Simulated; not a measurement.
Input file for the program: R-CCSD(T)/def2-TZVPP on Cl2, 2S+1 = 1, a spin state set in the input, which need not be the lowest, a point of a bond scan (R = 1.990 Å).

Input:
```yaml
crystal:
  periodic: [false, false, false]
  atoms:
    - {symbol: Cl, position_ang: [0.00000000, 0.00000000, 0.00000000]}
    - {symbol: Cl, position_ang: [0.00000000, 0.00000000, 1.99014200]}
basis:
  gaussian:
    orbitals: def2-TZVPP
    pivot_positions_ang: [[0.00000000, 0.00000000, 0.00000000], [0.00000000, 0.00000000, 1.99014200]]
magnetization: {spin_polarized: false}
correlation: {method: ccsd_t, electrons: valence}
output: {orbitals: {seedname: ./end}}
```

The log:

```
WARN dft: RAYON_NUM_THREADS=2 ignored (pool sized by the plan → 2); use --threads N
Functional definition: HF
integrals: 0.06 GiB planned
571 factors; integrals over basis functions are off by at most 4.3e-4 eV
mean field: 0.18 GiB planned
mean field evaluation 1: about -25006.0501 eV, gradient 1.5e1 eV
mean field evaluation 2: about -25006.2714 eV, gradient 1.6e1 eV
mean field evaluation 4: about -25006.7853 eV, gradient 1.1e0 eV
mean field evaluation 8: about -25006.8008 eV, gradient 1.3e-5 eV
mean field evaluation 16: about -25006.0501 eV, gradient 1.5e1 eV
mean field -25006.80081113 eV, -918.9829795907 hartree, gradient 1.2e-6 eV, S^2 0.000000; 0 other end points of the search recorded, 0 dependent functions left out
10 core orbitals not correlated
reference -25006.80081113 eV, -918.9829795907 hartree; 7, 7 occupied and 67, 67 virtual orbitals, 571 factors
second order -10.32567841 eV of doubles, -0.00000000 eV of singles
coupled cluster: 0.16 GiB planned
cycle   1  -10.92942270 eV  change   -6.0e-1 eV  update   6.2e-2
cycle   2  -11.20409222 eV  change   -2.7e-1 eV  update   1.9e-2
cycle   3  -11.23509194 eV  change   -3.1e-2 eV  update   6.5e-3
cycle   4  -11.23213772 eV  change    3.0e-3 eV  update   1.7e-3
cycle   5  -11.23225582 eV  change   -1.2e-4 eV  update   4.4e-4
cycle   6  -11.23219078 eV  change    6.5e-5 eV  update   1.6e-4
cycle   7  -11.23220853 eV  change   -1.8e-5 eV  update   4.6e-5
cycle   8  -11.23222527 eV  change   -1.7e-5 eV  update   1.3e-5
perturbative correction -0.48642164 eV, -0.0178756655 hartree
Total energy: -25018.51945804 eV, -919.4136319214 hartree
```

The calculation finished and met its thresholds.

Cost: about 2.9 core-seconds (a rough figure).
